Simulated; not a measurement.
## YSe: from a trial structure to a relaxed crystal

These are results of DFT PBE, scalar-relativistic, plane waves, PAW, not measurements. Cutoff 420 eV, Γ-centred k mesh, Gaussian smearing, no spin polarisation in the final step.

The start puts YSe on the nickel arsenide structure type (P6_3/mmc, No. 194), with Y in place of Ni, Se in place of As, at a guessed volume.

```
Y Se
1.0
     4.19547    0.00000    0.00000
    -2.09774    3.63339    0.00000
     0.00000    0.00000    5.99354
Y Se
2 2
Direct
  0.00000 0.00000 0.00000
  0.00000 0.00000 0.50000
  0.33333 0.66667 0.25000
  0.66667 0.33333 0.75000
```

Steps on the 6×6×4 mesh (4 atoms). 7 of 9 steps are shown, and the free energy counts from the last. Trial steps that were taken back and renewals of the plane-wave basis can be among the rows.

```tsv
step	ΔF (meV/atom)	V (Å³/atom)	P (GPa)
1	232.1	22.84	10.24
2	117.1	24.43	3.16
3	57.3	24.94	0.53
4	17.3	24.81	-0.11
5	1.9	24.36	0.46
7	0.2	24.47	0.21
9	0.0	24.54	-0.04
```

A final relaxation ran on a 12×12×8 mesh. The relaxed crystal, P6_3/mmc (No. 194):

```cif
data_structure
_symmetry_space_group_name_H-M 'P6_3/mmc'
_symmetry_Int_Tables_number 194
_cell_length_a 3.9399
_cell_length_b 3.9399
_cell_length_c 7.2857
_cell_angle_alpha 90.000
_cell_angle_beta 90.000
_cell_angle_gamma 120.000
_cell_volume 97.94
loop_
_atom_site_label
_atom_site_type_symbol
_atom_site_symmetry_multiplicity
_atom_site_Wyckoff_symbol
_atom_site_fract_x
_atom_site_fract_y
_atom_site_fract_z
_atom_site_occupancy
Y1 Y 2 a 0.00000 0.00000 0.00000 1
Se1 Se 2 c 0.33333 0.66667 0.25000 1
```

```yaml
Volume_per_atom: 24.49 Å³
Density: 5.69 g/cm³
Energy_over_the_elements: -1.73 eV/atom
Gap_on_the_12×12×8_mesh: 0 eV (a metal)
```

The zero of energy is the elements' standard structures at the same level; no fitted shifts are applied.

The final run used a 12×12×8 mesh on its 4-atom cell and 0.10 eV smearing. For metals, differences of a few meV/atom aren't resolved.

Symmetry constrained the relaxation, so the result can be a saddle point.

Cost: 3 runs of about 1.1 core-minutes in all, on Intel Xeon 6975P-C (Granite Rapids) (shared hosts).